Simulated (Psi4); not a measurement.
# Si2H6 (disilane) at 3 levels

Wanted: a comparison of 3 runs (M06-L/aug-cc-pVDZ, TPSS/aug-cc-pVDZ, r2SCAN/aug-cc-pVDZ) of Si2H6 (disilane). 

The calculation is run with Psi4 1.11.

### Step 1. The structure to begin with

Si2H6: 8 atoms, total charge 0, spin state singlet. SMILES: `[SiH3][SiH3]`. The Si1–H5 distance was set to 1.934 Å, away from the relaxed value.

Bond lengths: Si1–Si2 2.338 Å, Si1–H3 1.488 Å, Si1–H4 1.488 Å, Si2–H6 1.488 Å, Si2–H7 1.488 Å, Si2–H8 1.488 Å. Angles: Si1–Si2–H6 110.3°, Si1–Si2–H7 110.3°, Si1–Si2–H8 110.3°, Si2–Si1–H3 110.3°, Si2–Si1–H4 110.3°, H6–Si2–H7 108.7°, H6–Si2–H8 108.7°, H7–Si2–H8 108.7°, H3–Si1–H4 108.7°. A long bond or contact: Si1–H5 1.934 Å.

### Step 2. A single-point energy at M06-L/aug-cc-pVDZ (run 1)

h6si2.xyz reads:

```xyz
8
H6Si2
Si    -0.080242     0.138019    -1.091003
Si     0.623758    -0.856581     0.904897
H      1.094158     0.596019    -1.881003
H     -0.852642    -0.836081    -1.908003
H     -1.208000     1.664100    -0.717900
H      1.399258     0.116419     1.720197
H      1.488358    -2.032681     0.617897
H     -0.550742    -1.311381     1.696497
```

calc.py reads:

```python
import psi4

psi4.set_memory('1600 MB')
psi4.set_num_threads(1)
psi4.core.set_output_file('output.dat', False)

with open('h6si2.xyz') as f:
    atoms = ''.join(f.readlines()[2:])
mol = psi4.geometry('0 1\n' + atoms + 'symmetry c1')

options = {'basis': 'aug-cc-pVDZ', 'puream': True, 'e_convergence': 1e-09, 'd_convergence': 1e-08, 'scf_type': 'pk', 'dft_radial_points': 99, 'dft_spherical_points': 590}
psi4.set_options(options)

e, wfn = psi4.energy("M06-L", molecule=mol, return_wfn=True)
psi4.oeprop(wfn, "QUADRUPOLE", "DIPOLE", "LOWDIN_CHARGES")
print(f'total energy {e:.8f} hartree = {e * 27.211386:.5f} eV')
```

On the command line:

```sh
python calc.py
```

output.dat:

```text
[...]
  Running in c1 symmetry.
[...]
  Nuclear repulsion =   89.313734226831286
[...]
  Multiplicity = 1
[...]
  Nalpha       = 17
  Nbeta        = 17
[...]
    Number of basis functions: 108
[...]
   @RKS iter   1:  -582.45404911094397   -4.80228e-01   2.91986e-03 ADIIS/DIIS
[...]
   @RKS iter  11:  -582.53563828763481   -1.33014e-11   9.89206e-09 DIIS
[...]
  @RKS Final Energy:  -582.53563828763481
   => Energetics <=
    Nuclear Repulsion Energy =             89.3137342268312864
    One-Electron Energy =                -983.5156309926148879
    Two-Electron Energy =                 355.6420223548336708
    DFT Exchange-Correlation Energy =     -43.9757638766848231
    Empirical Dispersion Energy =           0.0000000000000000
    VV10 Nonlocal Energy =                  0.0000000000000000
    Total Energy =                       -582.5356382876348107
[...]
 Multipole Moments:
 ------------------------------------------------------------------------------------
     Multipole            Electronic (a.u.)      Nuclear  (a.u.)        Total (a.u.)
 ------------------------------------------------------------------------------------
 L = 1.  Multiply by 2.5417464519 to convert [e a0] to [Debye]
 Dipole X            :          0.3930449           -0.2199191            0.1731257
 Dipole Y            :         -0.5329259            0.2976243           -0.2353015
 Dipole Z            :         -0.0777591            0.0727008           -0.0050582
 Magnitude           :                                                    0.2921728
 L = 2.  Multiply by 1.3450342976 to convert [e a0^2] to [Debye ang]
 Quadrupole XX       :        -62.8625551           39.3741987          -23.4883564
 Quadrupole XY       :         26.6747105          -26.0259201            0.6487904
[...]
```

On the terminal:

```text
total energy -582.53563829 hartree = -15851.60211 eV
```

It took 89 s on 1 thread of Intel Xeon Platinum 8259CL at 2.50GHz (Skylake/Cascade Lake), shared host; peak memory 0.68 GiB.

### Step 3. Energy and forces at TPSS/aug-cc-pVDZ (run 2)

h6si2.json reads:

```json
{
 "schema_name": "qcschema_input",
 "schema_version": 1,
 "molecule": {
  "schema_name": "qcschema_molecule",
  "schema_version": 2,
  "symbols": ["Si", "Si", "H", "H", "H", "H", "H", "H"],
  "geometry": [-0.1516354, 0.26081811, -2.06169687, 1.17873179, -1.61870349, 1.7100075, 2.06765896, 1.12631268, -3.55458051, -1.61125986, -1.57996411, -3.60560311, -2.28278916, 3.14469324, -1.35663438, 2.6442144, 0.22000003, 3.25070121, 2.812589, -3.84121039, 1.1676561, -1.04075155, -2.47815094, 3.2059147],
  "molecular_charge": 0,
  "molecular_multiplicity": 1,
  "fix_symmetry": "c1",
  "fix_com": true,
  "fix_orientation": true
 },
 "driver": "gradient",
 "model": {
  "method": "tpss",
  "basis": "aug-cc-pVDZ"
 },
 "keywords": {
  "puream": true,
  "e_convergence": 1e-09,
  "d_convergence": 1e-08,
  "scf_type": "pk",
  "dft_radial_points": 99,
  "dft_spherical_points": 590
 }
}
```

On the command line:

```sh
psi4 --qcschema h6si2.json -n 1 --memory 1600MB
```

stdout:

```text
[...]
  Running in c1 symmetry.
[...]
  Nuclear repulsion =   89.313734279271927
[...]
  Multiplicity = 1
[...]
  Nalpha       = 17
  Nbeta        = 17
[...]
    Number of basis functions: 108
[...]
   @RKS iter   1:  -582.50893493298588   -4.51378e-01   2.83187e-03 ADIIS/DIIS
[...]
   @RKS iter  11:  -582.59595139446310   -2.16005e-12   1.79097e-09 DIIS
[...]
  @RKS Final Energy:  -582.59595139446310
   => Energetics <=
    Nuclear Repulsion Energy =             89.3137342792719267
    One-Electron Energy =                -983.2765436180375218
    Two-Electron Energy =                 355.3699793757305088
    DFT Exchange-Correlation Energy =     -44.0031214314279921
    Empirical Dispersion Energy =           0.0000000000000000
    VV10 Nonlocal Energy =                  0.0000000000000000
    Total Energy =                       -582.5959513944630999
[...]
  -Total Gradient:
     Atom            X                  Y                   Z
    ------   -----------------  -----------------  -----------------
       1        0.033157490123    -0.044882892775    -0.011417193639
       2        0.001209044388    -0.001575445750    -0.002853681903
       3       -0.000631256217    -0.002996375984     0.001678938184
       4        0.003029455273    -0.000304773953     0.001734279348
       5       -0.035493145256     0.048018594699     0.012183521253
       6       -0.001571045934    -0.001696829988    -0.001343643066
       7       -0.001803932260     0.002436059014     0.001311581827
       8        0.002103199756     0.001001994737    -0.001293881227
[...]
```

The result, in JSON:

```text
{
 "driver": "gradient",
 "model": {
  "method": "tpss",
  "basis": "aug-cc-pVDZ"
 },
 "success": true,
 "return_result": [0.03315749012304371, -0.04488289277521501, -0.011417193639221779, 0.0012090443877892654, -0.0015754457503264901, -0.002853681903463634, -0.000631256217409254, -0.002996375984493607, 0.0016789381843936024, 0.00302945527346854, -0.00030477395296470144, 0.001734279348131848, -0.03549314525583383, 0.04801859469864876, 0.012183521252738555, -0.0015710459338461047, -0.0016968299876051335, -0.001343643066058664, -0.001803932260171462, 0.0024360590141378757, 0.0013115818269830784, 0.0021031997563371596, 0.0010019947371462667, -0.0012938812273004946],
 "properties": {
  "calcinfo_nbasis": 108,
  "calcinfo_nmo": 108,
  "calcinfo_nalpha": 17,
  "calcinfo_nbeta": 17,
  "calcinfo_natom": 8,
  "nuclear_repulsion_energy": 89.31373427927193,
  "return_energy": -582.5959513944631,
  "return_gradient": [0.03315749012304371, -0.04488289277521501, -0.011417193639221779, 0.0012090443877892654, -0.0015754457503264901, -0.002853681903463634, -0.000631256217409254, -0.002996375984493607, 0.0016789381843936024, 0.00302945527346854, -0.00030477395296470144, 0.001734279348131848, -0.03549314525583383, 0.04801859469864876, 0.012183521252738555, -0.0015710459338461047, -0.0016968299876051335, -0.001343643066058664, -0.001803932260171462, 0.0024360590141378757, 0.0013115818269830784, 0.0021031997563371596, 0.0010019947371462667, -0.0012938812273004946],
  "scf_one_electron_energy": -983.2765436180375,
  "scf_two_electron_energy": 355.3699793757305,
  "scf_xc_energy": -44.00312143142799,
  "scf_dipole_moment": [0.1633053404380327, -0.22191026405649694, -0.007050470345654425],
  "scf_total_energy": -582.5959513944631,
  "scf_total_gradient": [0.03315749012304371, -0.04488289277521501, -0.011417193639221779, 0.0012090443877892654, -0.0015754457503264901, -0.002853681903463634, -0.000631256217409254, -0.002996375984493607, 0.0016789381843936024, 0.00302945527346854, -0.00030477395296470144, 0.001734279348131848, -0.03549314525583383, 0.04801859469864876, 0.012183521252738555, -0.0015710459338461047, -0.0016968299876051335, -0.001343643066058664, -0.001803932260171462, 0.0024360590141378757, 0.0013115818269830784, 0.0021031997563371596, 0.0010019947371462667, -0.0012938812273004946],
  "scf_iterations": 11
 }
}
```

Wall time 2.5 min (1 thread of Intel Xeon Platinum 8259CL at 2.50GHz (Skylake/Cascade Lake), shared host); peak memory 0.68 GiB.

### Step 4. Energy and gradient at r2SCAN/aug-cc-pVDZ (run 3)

input.json reads:

```json
{
  "schema_name": "qcschema_input",
  "schema_version": 1,
  "molecule": {
    "schema_name": "qcschema_molecule",
    "schema_version": 2,
    "symbols": ["Si", "Si", "H", "H", "H", "H", "H", "H"],
    "geometry": [-0.1516354, 0.26081811, -2.06169687, 1.17873179, -1.61870349, 1.7100075, 2.06765896, 1.12631268, -3.55458051, -1.61125986, -1.57996411, -3.60560311, -2.28278916, 3.14469324, -1.35663438, 2.6442144, 0.22000003, 3.25070121, 2.812589, -3.84121039, 1.1676561, -1.04075155, -2.47815094, 3.2059147],
    "molecular_charge": 0,
    "molecular_multiplicity": 1,
    "fix_symmetry": "c1"
  },
  "driver": "gradient",
  "model": {
    "method": "r2scan",
    "basis": "aug-cc-pVDZ"
  },
  "keywords": {
    "puream": true,
    "e_convergence": 1e-09,
    "d_convergence": 1e-08,
    "scf_type": "pk",
    "dft_radial_points": 99,
    "dft_spherical_points": 590,
    "scf_properties": ["DIPOLE", "WIBERG_LOWDIN_INDICES", "MAYER_INDICES"]
  }
}
```

On the command line:

```sh
psi4 --qcschema input.json -n 1 --memory 1600MB
```

stdout:

```text
[...]
  Running in c1 symmetry.
[...]
  Nuclear repulsion =   89.313734279271912
[...]
  Multiplicity = 1
[...]
  Nalpha       = 17
  Nbeta        = 17
[...]
    Number of basis functions: 108
[...]
   @RKS iter   1:  -582.38402463301350   -4.34161e-01   2.89645e-03 ADIIS/DIIS
[...]
   @RKS iter  11:  -582.47178021142963   -1.93268e-12   2.76941e-09 DIIS
[...]
  @RKS Final Energy:  -582.47178021142963
   => Energetics <=
    Nuclear Repulsion Energy =             89.3137342792719124
    One-Electron Energy =                -983.3289526948640287
    Two-Electron Energy =                 355.4151490128539876
    DFT Exchange-Correlation Energy =     -43.8717108086914820
    Empirical Dispersion Energy =           0.0000000000000000
    VV10 Nonlocal Energy =                  0.0000000000000000
    Total Energy =                       -582.4717802114296319
[...]
  -Total Gradient:
     Atom            X                  Y                   Z
    ------   -----------------  -----------------  -----------------
       1        0.032993611551    -0.044619120477    -0.013596035691
       2        0.001943952654    -0.002612806310    -0.000835566259
       3       -0.001335291033    -0.003140757008     0.001900960061
       4        0.003372985550     0.000321245822     0.001970736520
       5       -0.035472935774     0.047994777018     0.011980484907
       6       -0.001884938088    -0.002264728529    -0.001587951804
       7       -0.002188382296     0.002955574735     0.001642613806
       8        0.002743129234     0.001132832446    -0.001526476200
[...]
```

The result, in JSON:

```text
{
 "driver": "gradient",
 "model": {
  "method": "r2scan",
  "basis": "aug-cc-pVDZ"
 },
 "success": true,
 "return_result": [0.03299361155098402, -0.04461912047673092, -0.013596035691042715, 0.0019439526542302, -0.002612806309580662, -0.0008355662592496593, -0.001335291032553254, -0.0031407570075554433, 0.001900960061025081, 0.003372985549888255, 0.00032124582157494475, 0.001970736520203492, -0.03547293577441489, 0.047994777017837956, 0.011980484906563612, -0.001884938087912763, -0.002264728529397367, -0.0015879518037858198, -0.002188382296239355, 0.0029555747354146344, 0.0016426138056829936, 0.0027431292336766167, 0.00113283244610652, -0.0015264761998943083],
 "properties": {
  "calcinfo_nbasis": 108,
  "calcinfo_nmo": 108,
  "calcinfo_nalpha": 17,
  "calcinfo_nbeta": 17,
  "calcinfo_natom": 8,
  "nuclear_repulsion_energy": 89.31373427927191,
  "return_energy": -582.4717802114296,
  "return_gradient": [0.03299361155098402, -0.04461912047673092, -0.013596035691042715, 0.0019439526542302, -0.002612806309580662, -0.0008355662592496593, -0.001335291032553254, -0.0031407570075554433, 0.001900960061025081, 0.003372985549888255, 0.00032124582157494475, 0.001970736520203492, -0.03547293577441489, 0.047994777017837956, 0.011980484906563612, -0.001884938087912763, -0.002264728529397367, -0.0015879518037858198, -0.002188382296239355, 0.0029555747354146344, 0.0016426138056829936, 0.0027431292336766167, 0.00113283244610652, -0.0015264761998943083],
  "scf_one_electron_energy": -983.328952694864,
  "scf_two_electron_energy": 355.415149012854,
  "scf_xc_energy": -43.87171080869148,
  "scf_dipole_moment": [0.15804671877177257, -0.21476520508998043, -0.0070094740641390985],
  "scf_total_energy": -582.4717802114296,
  "scf_total_gradient": [0.03299361155098402, -0.04461912047673092, -0.013596035691042715, 0.0019439526542302, -0.002612806309580662, -0.0008355662592496593, -0.001335291032553254, -0.0031407570075554433, 0.001900960061025081, 0.003372985549888255, 0.00032124582157494475, 0.001970736520203492, -0.03547293577441489, 0.047994777017837956, 0.011980484906563612, -0.001884938087912763, -0.002264728529397367, -0.0015879518037858198, -0.002188382296239355, 0.0029555747354146344, 0.0016426138056829936, 0.0027431292336766167, 0.00113283244610652, -0.0015264761998943083],
  "scf_iterations": 11
 }
}
```

Wall time 2.4 min (1 thread of Intel Xeon Platinum 8259CL at 2.50GHz (Skylake/Cascade Lake), shared host); peak memory 0.69 GiB.

### Step 5. Overview of the runs

```
run               level      task  energy (Eh)  dipole moment (D)  HOMO energy (eV)  LUMO energy (eV)  wall time
  1   M06-L/aug-cc-pVDZ    energy  -582.535638               0.74             -7.36             -1.19       89 s
  2    TPSS/aug-cc-pVDZ  gradient  -582.595951               0.70             -7.38             -1.48    2.5 min
  3  r2SCAN/aug-cc-pVDZ  gradient  -582.471780               0.68             -7.49             -1.43    2.4 min
```

### Step 6. Outcome

| quantity | value |
| --- | --- |
| run 3: total energy | -582.47178 Eh |
| run 3: dipole moment | 0.68 D |
| run 3: HOMO energy | -7.49 eV |
| run 3: LUMO energy | -1.43 eV |
| run 3: HOMO–LUMO gap | 6.05 eV |
| run 3: largest force on an atom | 3.130 eV/Å |

**Reading.** The dipole moment (its size) runs from 0.68 D (r2SCAN/aug-cc-pVDZ) to 0.74 D (M06-L/aug-cc-pVDZ). The HOMO–LUMO gap runs from 5.90 eV (TPSS/aug-cc-pVDZ) to 6.18 eV (M06-L/aug-cc-pVDZ). Totals of different functionals can't be ranked against each other. All runs together took 6.4 min, the longest 2.5 min.
